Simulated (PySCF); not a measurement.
Symmetry of computed structures. Computed with PBE0/pcSseg-1 in PySCF (dipole) on a GFN2-xTB geometry, gas phase. The symmetry is that of the one conformer found, every atom within 0.08 Å of its image; none is proved a minimum here.

What symmetry has `[CH3:1][O:2][c:3]1[cH:4][cH:5][c:6]([C:7]([CH3:8])=[O:9])[cH:10][cH:11]1` with C1–O2–C3–C4 180°, C5–C6–C7–C8 0°, H–C1–O2–C3 61° (nearest H), H–C8–C7–C6 -60° (nearest H)?

Cs; near-prolate asymmetric top; symmetry number 1; 2 operations, which sort the 21 atoms into 19 sets; dipole 3.32 D, in the ab plane, which is the mirror; heavy atoms equivalent by symmetry: none.

Point group, rotor type and polarity of `[CH2:1]=[CH:2][CH2:3][Si@H:4]([OH:5])[NH:6][SiH:7]([NH2:8])[NH2:9]` with C1–C2–C3–Si4 -105°, C2–C3–Si4–O5 -68°, C3–Si4–O5–H -147°, C3–Si4–N6–Si7 145°, Si4–N6–Si7–N8 9°?

C1; near-prolate asymmetric top; symmetry number 1; this conformer is chiral (no improper operation); dipole 3.29 D.

Point group, rotor type and polarity of `[O:1]=[C:2]([Cl:3])[c:4]1[cH:5][cH:6][cH:7][cH:8][c:9]1[C:10](=[O:11])[Cl:12]` with O1–C2–C4–C5 133°, C8–C9–C10–O11 133° (phthaloyl dichloride)?

C2; asymmetric top; symmetry number 2; 2 operations, which sort the 16 atoms into 8 sets; this conformer is chiral (no improper operation); dipole 5.89 D, along b, the twofold axis; A, B, C = 973.6, 610.2, 405.3 MHz.

Point group, rotor type and polarity of `[CH2:1]=[CH:2][C@H:3]([CH:4]=[O:5])[CH2:6][C:7]([F:8])([F:9])[F:10]` with C1–C2–C3–C4 -101°, C2–C3–C4–O5 -98°, C2–C3–C6–C7 -159°?

C1; asymmetric top; symmetry number 1; this conformer is chiral (no improper operation); dipole 3.55 D; A, B, C = 2025, 872.8, 715.8 MHz.

What symmetry has `[O:1]=[CH:2][F:3]`?

Cs; near-prolate asymmetric top; symmetry number 1; 2 operations, which sort the 4 atoms into 4 sets; dipole 2.16 D, in the ab plane, which is the mirror; A, B, C = 91109, 11900, 10525 MHz; heavy atoms equivalent by symmetry: none.

Cost: 5 timed runs behind this (PBE0/pcSseg-1 NMR shielding; inputs of 4 to 22 atoms) took 2.1 to 92 s of wall time each (median 49 s), on one thread of Arm Neoverse V1 or Intel Xeon 6975P-C (where recorded). Some hosts were shared with other jobs, which can slow a run.
